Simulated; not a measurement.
Geometry (Å), basis aug-cc-pVDZ:
```xyz
2

O      0.00000     0.00000    -0.10780
H      0.00000     0.00000     0.86242
```

Output of a run of the program:

```
WARN dft: RAYON_NUM_THREADS=1 ignored (pool sized by the plan → 1); use --threads N
Functional definition: HF
integrals: 0.00 GiB planned
302 factors; integrals over basis functions are off by at most 9.4e-4 eV
mean field: 0.05 GiB planned
mean field evaluation 1: about -2050.7720 eV, gradient 2.0e1 eV
mean field evaluation 2: about -2050.7727 eV, gradient 2.0e1 eV
mean field evaluation 4: about -2051.6130 eV, gradient 1.3e0 eV
mean field evaluation 8: about -2051.6200 eV, gradient 8.9e-5 eV
mean field evaluation 16: about -2051.6191 eV, gradient 4.4e-1 eV
mean field -2051.61998077 eV, -75.3956436552 hartree, gradient 3.0e-6 eV, S^2 0.000000; 0 other end points of the search recorded, 0 dependent functions left out
1 core orbitals not correlated
reference -2051.61998077 eV, -75.3956436552 hartree; 4, 4 occupied and 27, 27 virtual orbitals, 302 factors
densities: 0.06 GiB planned
second order -6.56787749 eV of doubles, -0.00000000 eV of singles
coupled cluster: 0.05 GiB planned
cycle   1  -6.27304171 eV  change    2.9e-1 eV  update   1.0e-1
cycle   2  -6.47996990 eV  change   -2.1e-1 eV  update   3.7e-2
cycle   3  -6.54394727 eV  change   -6.4e-2 eV  update   1.6e-2
cycle   4  -6.53796663 eV  change    6.0e-3 eV  update   3.6e-3
cycle   5  -6.53558505 eV  change    2.4e-3 eV  update   1.2e-3
cycle   6  -6.53585079 eV  change   -2.7e-4 eV  update   6.0e-4
cycle   7  -6.53592927 eV  change   -7.8e-5 eV  update   1.8e-4
cycle   8  -6.53585582 eV  change    7.3e-5 eV  update   6.7e-5
cycle   9  -6.53585331 eV  change    2.5e-6 eV  update   2.7e-5
cycle  10  -6.53586197 eV  change   -8.7e-6 eV  update   8.3e-6
cycle  11  -6.53585248 eV  change    9.5e-6 eV  update   4.6e-6
perturbative correction -0.21908624 eV, -0.0080512707 hartree
the calculation of the forces begins
Total energy: -2058.37491949 eV, -75.6438830745 hartree
Atom 0 at    -0.000000    -0.000000    -0.107802 Å, force     0.000000    -0.000000    -0.191091 eV/Å
Atom 1 at     0.000000     0.000000     0.862417 Å, force    -0.000000    -0.000000     0.191091 eV/Å
Dipole moment:     0.000000     0.000000     0.286518 e Å
```

### Question
Write an input that produces this run.

### Answer
This is not unique; one that fits is 
Input:
```yaml
crystal:
  periodic: [false, false, false]
  atoms:
    - {symbol: O, position_ang: [-0.00000000, -0.00000000, -0.10780208]}
    - {symbol: H, position_ang: [0.00000000, 0.00000000, 0.86241660]}
basis:
  gaussian:
    orbitals: aug-cc-pVDZ
total_charge: -1
magnetization: {spin_polarized: false}
correlation: {method: ccsd_t, electrons: outside_noble_gas}
output: {forces: true}
```
